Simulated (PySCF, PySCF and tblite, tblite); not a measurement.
# C₅H₈: telling isomers apart by computed NMR

Can the signals of one isomer of C₅H₈ be assigned among several candidates?

Computed with tblite 0.8.0 (tight binding) and PySCF 2.14.0 (DFT, with response routines of our own); each step states its level. Atoms count from 0 throughout.

## 1. The molecule as given

13 atoms, charge 0, multiplicity 1; geometry from: MMFF94s geometry. This is the first candidate.

Bonds of the start (Å): C0–C1 1.48, C0–H5 1.08, C0–H6 1.09, C0–H7 1.10, C1–C2 1.18, C2–C3 1.48, C3–C4 1.53, C3–H8 1.10, C3–H9 1.08, C4–H10 1.10, C4–H11 1.09, C4–H12 1.10.

## 2. GFN2-xTB relaxation, isomer A, conformer 1

Job settings and geometry (Å):

```
{"job": {"xc": "GFN2-xTB", "basis": "xTB", "kind": "relax"}, "charge": 0, "multiplicity": 1}
C      2.581900     0.433400     0.843600
C      1.294800     0.166500     0.169300
C      0.262800    -0.066800    -0.363400
C     -1.024800    -0.331600    -1.045800
C     -2.192900    -0.209500    -0.066900
H      3.237900    -0.426800     0.771100
H      2.418900     0.662800     1.900600
H      3.080900     1.298900     0.390700
H     -1.006000    -1.354100    -1.456400
H     -1.165800     0.354800    -1.868600
H     -3.137800    -0.418100    -0.591100
H     -2.252100     0.800200     0.345100
H     -2.102200    -0.909200     0.770700
```

Run with:

```console
$ OMP_NUM_THREADS=1 python ens_run.py task.json out
```

One launch serves the whole session.

Standard output:

```text
step      E/eV     max force
  0    -400.52465    2.523
  1    -400.40185    5.873
  2    -400.56572    0.362
  3    -400.56884    0.182
  4    -400.57313    0.326
  5    -400.57604    0.263
  6    -400.57776    0.101
  7    -400.57900    0.100
  8    -400.57973    0.117
  9    -400.58003    0.061
 10    -400.58016    0.029
 11    -400.58016    0.029
 12    -400.58022    0.029
 13    -400.58024    0.135
 14    -400.58036    0.023
 15    -400.58039    0.021
 16    -400.58048    0.016
 17    -400.58051    0.015
 18    -400.58054    0.021
 19    -400.58058    0.028
 20    -400.58063    0.031
 21    -400.58068    0.022
 22    -400.58070    0.011
 23    -400.58071    0.009
 24    -400.58073    0.010
 25    -400.58075    0.014
 26    -400.58078    0.013
 27    -400.58080    0.012
 28    -400.58081    0.012
 29    -400.58082    0.013
 30    -400.58084    0.012
 31    -400.58086    0.010
 32    -400.58087    0.011
 33    -400.58089    0.011
 34    -400.58091    0.013
 35    -400.58094    0.015
 36    -400.58097    0.012
 37    -400.58099    0.009
 38    -400.58099    0.005
 39    -400.58100    0.004
 40    -400.58100    0.003
```

Relaxing gained 0.056 eV and moved the atoms by 0.03 Å on average (rms).

## 3. Shieldings, isomer A, conformer 1: B97-2/pcSseg-1 in chloroform

Job settings and geometry (Å):

```
{"job": {"xc": "B97-2", "basis": "pcSseg-1", "solvent": "chloroform", "kind": "nmr", "pop": true}, "charge": 0, "multiplicity": 1}
C      2.547848     0.434314     0.839599
C      1.291089     0.160518     0.174412
C      0.257816    -0.069025    -0.387175
C     -1.011419    -0.338657    -1.038096
C     -2.177952    -0.203934    -0.058731
H      3.207108    -0.430574     0.766010
H      2.372040     0.654785     1.892448
H      3.037704     1.291249     0.377223
H     -0.990071    -1.351497    -1.452522
H     -1.140836     0.363970    -1.867338
H     -3.119833    -0.410805    -0.562840
H     -2.214949     0.803783     0.349574
H     -2.062932    -0.903641     0.766367
```

Standard output:

```text
coarse grid: 10392 points
cycle   1  E = -195.1326305693  dE =  4.382e-01  |g| = 3.830e-01  |ddm| = 3.606e+00
cycle   2  E = -195.1405974718  dE = -7.967e-03  |g| = 3.475e-01  |ddm| = 9.237e-01
cycle   3  E = -195.1732966986  dE = -3.270e-02  |g| = 3.437e-02  |ddm| = 4.270e-01
cycle   4  E = -195.1734212995  dE = -1.246e-04  |g| = 2.513e-02  |ddm| = 4.339e-02
cycle   5  E = -195.1735651178  dE = -1.438e-04  |g| = 7.876e-03  |ddm| = 2.278e-02
cycle   6  E = -195.1735791527  dE = -1.403e-05  |g| = 1.984e-03  |ddm| = 6.536e-03
cycle   7  E = -195.1735801478  dE = -9.950e-07  |g| = 1.170e-04  |ddm| = 2.114e-03
final grid: 99016 points
cycle   8  E = -195.1980762475  dE = -4.194e-05  |g| = 2.085e-03  |ddm| = 5.728e-02
cycle   9  E = -195.1980762003  dE =  4.723e-08  |g| = 2.076e-03  |ddm| = 3.408e-03
cycle  10  E = -195.1980772394  dE = -1.039e-06  |g| = 2.261e-04  |ddm| = 1.882e-03
cycle  11  E = -195.1980772430  dE = -3.652e-09  |g| = 1.958e-04  |ddm| = 3.117e-04
cycle  12  E = -195.1980772519  dE = -8.847e-09  |g| = 4.357e-05  |ddm| = 1.638e-04
cycle  13  E = -195.1980772523  dE = -4.578e-10  |g| = 7.514e-06  |ddm| = 3.558e-05
converged SCF energy = -195.1980772523

GIAO shielding tensors (ppm)
atom      isotropic    diamagn.    paramagn.     s11        s22        s33       span
  0 C      181.627     253.575     -71.948    174.392    174.585    195.903     21.512
  1 C      106.395     266.469    -160.075     24.518     26.327    268.338    243.820
  2 C      101.286     264.175    -162.889      8.660     18.009    277.188    268.528
  3 C      170.563     251.347     -80.784    161.086    170.498    180.106     19.021
  4 C      168.729     247.769     -79.040    156.647    163.666    185.875     29.228
  5 H       29.765      28.507       1.258     24.630     27.973     36.693     12.063
  6 H       29.753      30.028      -0.275     24.580     28.217     36.462     11.882
  7 H       29.766      28.524       1.241     24.632     27.977     36.689     12.057
  8 H       29.457      30.082      -0.626     24.182     28.557     35.630     11.448
  9 H       29.452      30.086      -0.634     24.182     28.554     35.619     11.437
 10 H       30.659      28.430       2.229     26.336     27.763     37.879     11.543
 11 H       30.590      30.757      -0.166     26.895     29.034     35.843      8.948
 12 H       30.592      30.760      -0.169     26.894     29.039     35.842      8.948
```

Run time: 7.7 s. Hardware: 1 thread of Intel Xeon 6975P-C, shared host.

Key values: HOMO -6.99 eV, LUMO 1.39 eV; dipole 0.10 D.

## 4. Single-point energy, isomer A, conformer 1: B3LYP/def2-SVP in chloroform

Changed since step 3:

```diff
@@ -1,2 +1,2 @@
-{"job": {"xc": "B97-2", "basis": "pcSseg-1", "solvent": "chloroform", "kind": "nmr", "pop": true}, "charge": 0, "multiplicity": 1}
+{"job": {"xc": "B3LYP", "basis": "def2-SVP", "solvent": "chloroform", "kind": "sp"}, "charge": 0, "multiplicity": 1}
 C      2.547848     0.434314     0.839599
```

Standard output:

```text
coarse grid: 10392 points
cycle   1  E = -195.0659212316  dE =  4.074e-01  |g| = 3.937e-01  |ddm| = 3.822e+00
cycle   2  E = -195.0716035888  dE = -5.682e-03  |g| = 3.720e-01  |ddm| = 8.722e-01
cycle   3  E = -195.1107577409  dE = -3.915e-02  |g| = 3.832e-02  |ddm| = 4.302e-01
cycle   4  E = -195.1109175013  dE = -1.598e-04  |g| = 2.836e-02  |ddm| = 5.856e-02
cycle   5  E = -195.1111026562  dE = -1.852e-04  |g| = 9.563e-03  |ddm| = 3.191e-02
cycle   6  E = -195.1111241122  dE = -2.146e-05  |g| = 2.176e-03  |ddm| = 1.020e-02
cycle   7  E = -195.1111253793  dE = -1.267e-06  |g| = 1.036e-04  |ddm| = 2.449e-03
final grid: 99016 points
cycle   8  E = -195.1527509483  dE = -2.785e-05  |g| = 4.963e-03  |ddm| = 2.695e-02
cycle   9  E = -195.1527495104  dE =  1.438e-06  |g| = 5.550e-03  |ddm| = 1.006e-02
cycle  10  E = -195.1527575187  dE = -8.008e-06  |g| = 3.086e-04  |ddm| = 5.393e-03
cycle  11  E = -195.1527575444  dE = -2.566e-08  |g| = 7.976e-05  |ddm| = 4.394e-04
cycle  12  E = -195.1527575458  dE = -1.410e-09  |g| = 3.965e-05  |ddm| = 1.044e-04
cycle  13  E = -195.1527575462  dE = -3.608e-10  |g| = 1.284e-05  |ddm| = 4.569e-05
converged SCF energy = -195.1527575462
```

It took 2.9 s on 1 thread of Intel Xeon 6975P-C, shared host.

Key values: HOMO -6.86 eV, LUMO 1.39 eV; dipole 0.08 D.

## 5. Averages, isomer A: properties at B97-2/pcSseg-1 in chloroform

Job settings and geometry (Å):

```
{"job": {"study": "conf", "smiles": "CC#CCC", "search": {"seed": 9763, "n_embed": 45, "ff_keep": 10, "window": 2.5, "nmax": 6, "temps": [250, 298.15, 350], "t_ref": 298.15, "order": 0.0005}, "level": {"nmr": {"xc": "B97-2", "basis": "pcSseg-1", "solvent": "chloroform"}, "sp": {"xc": "B3LYP", "basis": "def2-SVP", "solvent": "chloroform"}}, "kind": "conf"}, "charge": 0, "multiplicity": 1}
C      2.547848     0.434314     0.839599
C      1.291089     0.160518     0.174412
C      0.257816    -0.069025    -0.387175
C     -1.011419    -0.338657    -1.038096
C     -2.177952    -0.203934    -0.058731
H      3.207108    -0.430574     0.766010
H      2.372040     0.654785     1.892448
H      3.037704     1.291249     0.377223
H     -0.990071    -1.351497    -1.452522
H     -1.140836     0.363970    -1.867338
H     -3.119833    -0.410805    -0.562840
H     -2.214949     0.803783     0.349574
H     -2.062932    -0.903641     0.766367
```

Standard output:

```text
conformer  sym    E(xTB)   E(DFT)   G(298.15 K)  weight  dipole/D
    1     Cs      0.000    0.000    0.000   1.0000    0.085

mean shielding (ppm) by class
class atoms           250 K   298.15 K      350 K
  0 C  0            181.627    181.627    181.627
  1 C  1            106.394    106.394    106.394
  2 C  2            101.286    101.286    101.286
  3 C  3            170.563    170.563    170.563
  4 C  4             168.73     168.73     168.73
  5 H  5,6,7         29.761     29.761     29.761
  6 H  8,9           29.454     29.454     29.454
  7 H  10,11,12      30.614     30.614     30.614
```

The search (ETKDG and KDG, MMFF94s, GFN2-xTB) embedded 45 structures, kept 1 distinct ones after the force field and 1 after xTB; 1 was carried on (window 2.5 kcal/mol at the search's own energies). Energies: B3LYP/def2-SVP in chloroform with D3(BJ).

The conformers at 298 K:

```csv
no.,group,mirror pair,ΔE xTB,ΔE DFT,ΔG,weight (%),μ (D),"A, B, C (GHz)"
1,Cs,no,0.00,0.00,0.00,100.0,0.09,"20.27, 2.13, 2.00"
```

Energies in kcal/mol. ΔG holds xTB vibrations and rotation, symmetry numbers and mirror pairs.

Shifts against references run at the same level (¹H TMS 31.80, ¹³C TMS 186.8 ppm of shielding), by class of atoms, at 298 K:

```csv
atoms,environment,average
C2,alkyne carbon,85.5
C1,alkyne carbon,80.4
C4,methyl carbon,18.1
C3,propargylic sp3 CH2,16.3
C0,propargylic methyl carbon,5.2
"H8, H9",hydrogen on a propargylic sp3 CH2,2.35
"H5, H6, H7",hydrogen on a propargylic methyl carbon,2.04
"H10, H11, H12",hydrogen on a methyl carbon,1.19
```

Effective distances for nuclear Overhauser effects, ⟨r⁻⁶⟩^(−1/6) over all pairs of two classes (Å): H8···H10 2.61.

## 6. GFN2-xTB relaxation, isomer B, conformer 1

Job settings and geometry (Å):

```
{"job": {"xc": "GFN2-xTB", "basis": "xTB", "kind": "relax"}, "charge": 0, "multiplicity": 1}
C      2.394200    -0.297800     0.132900
C      1.095100    -0.131600     0.051000
C     -0.183500     0.019900    -0.009300
C     -1.154800    -1.112300     0.138900
C     -0.825100     1.361900    -0.255800
H      2.960500    -0.519400    -0.756600
H      2.900500    -0.203100     1.079800
H     -0.626000    -2.061300     0.331300
H     -1.755500    -1.240200    -0.755300
H     -1.827400    -0.940300     0.999300
H     -1.483800     1.635100     0.567300
H     -1.421900     1.335800    -1.180700
H     -0.076700     2.153800    -0.360400
```

Standard output:

```text
step      E/eV     max force
  0    -400.32070    1.604
  1    -400.31207    3.218
  2    -400.35137    0.166
  3    -400.35352    0.136
  4    -400.35658    0.079
  5    -400.35692    0.044
  6    -400.35709    0.030
  7    -400.35709    0.030
  8    -400.35715    0.028
  9    -400.35727    0.069
 10    -400.35728    0.058
 11    -400.35731    0.014
 12    -400.35733    0.013
 13    -400.35734    0.015
 14    -400.35735    0.007
 15    -400.35735    0.005
 16    -400.35735    0.006
 17    -400.35735    0.007
 18    -400.35736    0.004
 19    -400.35736    0.005
 20    -400.35736    0.006
 21    -400.35737    0.007
 22    -400.35737    0.003
```

Gain 0.037 eV; displacement 0.01 Å root mean square.

## 7. Shieldings, isomer B, conformer 1: B97-2/pcSseg-1 in chloroform

Job settings and geometry (Å):

```
{"job": {"xc": "B97-2", "basis": "pcSseg-1", "solvent": "chloroform", "kind": "nmr", "pop": false}, "charge": 0, "multiplicity": 1}
C      2.374776    -0.292471     0.130134
C      1.091455    -0.133114     0.059268
C     -0.196574     0.024906    -0.012407
C     -1.152706    -1.124930     0.149152
C     -0.825169     1.368456    -0.261354
H      2.971012    -0.515180    -0.741928
H      2.909554    -0.209988     1.064361
H     -0.618109    -2.053936     0.329049
H     -1.758957    -1.235425    -0.749904
H     -1.824219    -0.936687     0.986768
H     -1.486625     1.629562     0.564645
H     -1.421637     1.338539    -1.173147
H     -0.067189     2.140755    -0.362363
```

Standard output:

```text
coarse grid: 10392 points
cycle   1  E = -195.1372763972  dE =  4.613e-01  |g| = 3.547e-01  |ddm| = 3.344e+00
cycle   2  E = -195.1415255194  dE = -4.249e-03  |g| = 3.428e-01  |ddm| = 6.770e-01
cycle   3  E = -195.1735282087  dE = -3.200e-02  |g| = 2.545e-02  |ddm| = 3.356e-01
cycle   4  E = -195.1735680468  dE = -3.984e-05  |g| = 2.202e-02  |ddm| = 3.940e-02
cycle   5  E = -195.1736915505  dE = -1.235e-04  |g| = 3.530e-03  |ddm| = 1.829e-02
cycle   6  E = -195.1736943524  dE = -2.802e-06  |g| = 1.028e-03  |ddm| = 3.720e-03
final grid: 99016 points
cycle   7  E = -195.1977549721  dE = -4.167e-05  |g| = 2.191e-03  |ddm| = 4.023e-02
cycle   8  E = -195.1977548510  dE =  1.210e-07  |g| = 2.308e-03  |ddm| = 3.618e-03
cycle   9  E = -195.1977560854  dE = -1.234e-06  |g| = 2.685e-04  |ddm| = 1.885e-03
cycle  10  E = -195.1977560910  dE = -5.683e-09  |g| = 2.303e-04  |ddm| = 4.289e-04
cycle  11  E = -195.1977561051  dE = -1.401e-08  |g| = 1.014e-05  |ddm| = 1.825e-04
cycle  12  E = -195.1977561051  dE = -1.967e-11  |g| = 5.593e-06  |ddm| = 1.946e-05
converged SCF energy = -195.1977561051

GIAO shielding tensors (ppm)
atom      isotropic    diamagn.    paramagn.     s11        s22        s33       span
  0 C      112.509     262.923    -150.414     33.596    133.353    170.578    136.982
  1 C      -27.446     261.850    -289.297    -73.933    -21.666     13.260     87.193
  2 C       86.247     261.322    -175.075      2.750     94.551    161.440    158.690
  3 C      163.298     246.642     -83.344    150.691    155.600    183.602     32.911
  4 C      163.346     246.633     -83.286    150.839    155.591    183.609     32.770
  5 H       26.954      30.554      -3.600     24.629     25.584     30.648      6.019
  6 H       26.954      30.555      -3.600     24.632     25.580     30.651      6.020
  7 H       29.899      30.441      -0.542     25.866     28.411     35.420      9.554
  8 H       29.971      29.542       0.430     26.328     28.039     35.547      9.220
  9 H       29.981      29.553       0.428     26.329     28.060     35.553      9.224
 10 H       29.982      29.549       0.433     26.328     28.060     35.557      9.229
 11 H       29.975      29.540       0.435     26.329     28.042     35.554      9.225
 12 H       29.898      30.434      -0.537     25.865     28.406     35.422      9.557
```

It took 6.4 s on 1 thread of Intel Xeon 6975P-C, shared host.

In short: HOMO -6.69 eV, LUMO 0.58 eV; dipole 0.86 D.

## 8. Single-point energy, isomer B, conformer 1: B3LYP/def2-SVP in chloroform

Changed since step 7:

```diff
@@ -1,2 +1,2 @@
-{"job": {"xc": "B97-2", "basis": "pcSseg-1", "solvent": "chloroform", "kind": "nmr", "pop": false}, "charge": 0, "multiplicity": 1}
+{"job": {"xc": "B3LYP", "basis": "def2-SVP", "solvent": "chloroform", "kind": "sp"}, "charge": 0, "multiplicity": 1}
 C      2.374776    -0.292471     0.130134
```

Standard output:

```text
coarse grid: 10392 points
cycle   1  E = -195.0702225405  dE =  4.273e-01  |g| = 3.705e-01  |ddm| = 3.861e+00
cycle   2  E = -195.0719397059  dE = -1.717e-03  |g| = 3.718e-01  |ddm| = 8.579e-01
cycle   3  E = -195.1111208570  dE = -3.918e-02  |g| = 2.539e-02  |ddm| = 4.532e-01
cycle   4  E = -195.1111470838  dE = -2.623e-05  |g| = 2.298e-02  |ddm| = 4.922e-02
cycle   5  E = -195.1112874938  dE = -1.404e-04  |g| = 4.646e-03  |ddm| = 2.464e-02
cycle   6  E = -195.1112926682  dE = -5.174e-06  |g| = 1.164e-03  |ddm| = 5.438e-03
final grid: 99016 points
cycle   7  E = -195.1526319662  dE = -3.124e-05  |g| = 5.154e-03  |ddm| = 3.627e-02
cycle   8  E = -195.1526310173  dE =  9.489e-07  |g| = 5.533e-03  |ddm| = 1.087e-02
cycle   9  E = -195.1526390603  dE = -8.043e-06  |g| = 3.557e-04  |ddm| = 5.583e-03
cycle  10  E = -195.1526390891  dE = -2.881e-08  |g| = 1.625e-04  |ddm| = 5.557e-04
cycle  11  E = -195.1526390955  dE = -6.382e-09  |g| = 5.298e-05  |ddm| = 1.916e-04
cycle  12  E = -195.1526390962  dE = -6.987e-10  |g| = 6.515e-06  |ddm| = 5.879e-05
converged SCF energy = -195.1526390962
```

It took 2.8 s on 1 thread of Intel Xeon 6975P-C, shared host.

Key values: HOMO -6.60 eV, LUMO 0.62 eV; dipole 0.84 D.

## 9. Boltzmann average, isomer B: properties at B97-2/pcSseg-1 in chloroform

Job settings and geometry (Å):

```
{"job": {"study": "conf", "smiles": "C=C=C(C)C", "search": {"seed": 9763, "n_embed": 45, "ff_keep": 10, "window": 2.5, "nmax": 6, "temps": [250, 298.15, 350], "t_ref": 298.15, "order": 0.0005}, "level": {"nmr": {"xc": "B97-2", "basis": "pcSseg-1", "solvent": "chloroform"}, "sp": {"xc": "B3LYP", "basis": "def2-SVP", "solvent": "chloroform"}}, "kind": "conf"}, "charge": 0, "multiplicity": 1}
C      2.374776    -0.292471     0.130134
C      1.091455    -0.133114     0.059268
C     -0.196574     0.024906    -0.012407
C     -1.152706    -1.124930     0.149152
C     -0.825169     1.368456    -0.261354
H      2.971012    -0.515180    -0.741928
H      2.909554    -0.209988     1.064361
H     -0.618109    -2.053936     0.329049
H     -1.758957    -1.235425    -0.749904
H     -1.824219    -0.936687     0.986768
H     -1.486625     1.629562     0.564645
H     -1.421637     1.338539    -1.173147
H     -0.067189     2.140755    -0.362363
```

Standard output:

```text
conformer  sym    E(xTB)   E(DFT)   G(298.15 K)  weight  dipole/D
    1     C2v     0.000    0.000    0.000   1.0000    0.842

mean shielding (ppm) by class
class atoms           250 K   298.15 K      350 K
  0 C  0            112.509    112.509    112.509
  1 C  1            -27.446    -27.446    -27.446
  2 C  2             86.247     86.247     86.247
  3 C  3,4          163.322    163.322    163.322
  4 H  5,6           26.954     26.954     26.954
  5 H  7,8,9         29.951     29.951     29.951
```

The search (ETKDG and KDG, MMFF94s, GFN2-xTB) embedded 45 structures, kept 1 distinct ones after the force field and 1 after xTB; 1 was carried on (window 2.5 kcal/mol at the search's own energies). Energies: B3LYP/def2-SVP in chloroform with D3(BJ).

Conformer by conformer (298 K):

```csv
no.,group,mirror pair,ΔE xTB,ΔE DFT,ΔG,weight (%),μ (D),"A, B, C (GHz)"
1,C2v,no,0.00,0.00,0.00,100.0,0.84,"8.42, 3.65, 2.68"
```

Energies in kcal/mol. ΔG holds xTB vibrations and rotation, symmetry numbers and mirror pairs.

Shifts against references run at the same level (¹H TMS 31.80, ¹³C TMS 186.8 ppm of shielding), by class of atoms, at 298 K:

```csv
atoms,environment,average
C1,central carbon of an allene,214.3
C2,terminal carbon of a cumulated C=C=C unit,100.6
C0,terminal carbon of a cumulated C=C=C unit,74.3
"C3, C4",allylic methyl carbon,23.5
"H5, H6",hydrogen on a terminal carbon of a cumulated C=C=C unit,4.85
"H7, H8, H9 and 3 more",hydrogen on an allylic methyl carbon,1.85
```

## 10. GFN2-xTB relaxation, isomer C, conformer 1

Job settings and geometry (Å):

```
{"job": {"xc": "GFN2-xTB", "basis": "xTB", "kind": "relax"}, "charge": 0, "multiplicity": 1}
C      2.181500     0.351600     0.227300
C      1.250500    -0.805200     0.049000
C     -0.016000    -0.727100    -0.148000
C     -1.306600    -0.627800    -0.369500
C     -2.143800     0.556600    -0.035400
H      2.654600     0.306900     1.204400
H      1.641300     1.311400     0.150800
H      2.955400     0.338700    -0.538500
H      1.707700    -1.800900     0.120100
H     -1.820400    -1.488000    -0.797100
H     -2.931900     0.283300     0.665700
H     -2.621800     0.931800    -0.951900
H     -1.555000     1.369200     0.405400
```

Standard output:

```text
step      E/eV     max force
  0    -398.66224    1.870
  1    -398.74960    2.503
  2    -398.86961    1.268
  3    -399.11274    1.511
  4    -399.35126    2.035
  5    -399.43755    0.916
  6    -399.56241    1.219
  7    -399.63132    1.401
  8    -399.73413    0.680
  9    -399.78916    0.687
 10    -399.86260    0.790
 11    -399.97287    1.282
 12    -400.06384    0.985
 13    -400.13583    0.686
 14    -400.18437    0.833
 15    -400.20990    0.316
 16    -400.22770    0.225
 17    -400.23441    0.166
 18    -400.23735    0.125
 19    -400.23987    0.115
 20    -400.24124    0.108
 21    -400.24264    0.118
 22    -400.24470    0.127
 23    -400.24775    0.193
 24    -400.25158    0.247
 25    -400.25686    0.271
 26    -400.26490    0.255
 27    -400.27650    0.249
 28    -400.29004    0.271
 29    -400.30094    0.194
 30    -400.30551    0.134
 31    -400.30743    0.111
 32    -400.30878    0.075
 33    -400.31008    0.089
 34    -400.31088    0.063
 35    -400.31124    0.038
 36    -400.31124    0.038
 37    -400.31136    0.035
 38    -400.31169    0.110
 39    -400.31177    0.111
 40    -400.31188    0.045
 41    -400.31216    0.070
 42    -400.31262    0.171
 43    -400.31319    0.199
 44    -400.31364    0.122
 45    -400.31396    0.045
 46    -400.31434    0.131
 47    -400.31511    0.274
 48    -400.31669    0.431
 49    -400.31902    0.498
 50    -400.32125    0.343
 51    -400.32304    0.074
 52    -400.32366    0.153
 53    -400.32423    0.213
 54    -400.32482    0.142
 55    -400.32556    0.052
 56    -400.32578    0.083
 57    -400.32609    0.075
 58    -400.32627    0.036
 59    -400.32640    0.035
 60    -400.32647    0.030
 61    -400.32651    0.021
 62    -400.32654    0.017
 63    -400.32658    0.024
 64    -400.32662    0.032
 65    -400.32666    0.029
 66    -400.32671    0.024
 67    -400.32680    0.041
 68    -400.32695    0.062
 69    -400.32713    0.063
 70    -400.32727    0.040
 71    -400.32735    0.021
 72    -400.32741    0.030
 73    -400.32747    0.037
 74    -400.32752    0.029
 75    -400.32754    0.011
 76    -400.32755    0.006
 77    -400.32755    0.009
 78    -400.32756    0.011
 79    -400.32756    0.009
 80    -400.32757    0.005
 81    -400.32757    0.007
 82    -400.32758    0.011
 83    -400.32758    0.014
 84    -400.32759    0.013
 85    -400.32760    0.009
 86    -400.32761    0.007
 87    -400.32761    0.008
 88    -400.32762    0.007
 89    -400.32762    0.004
```

The energy fell by 1.665 eV, and the atoms moved 0.64 Å (root mean square).

(Continued in part 2 of 3.)
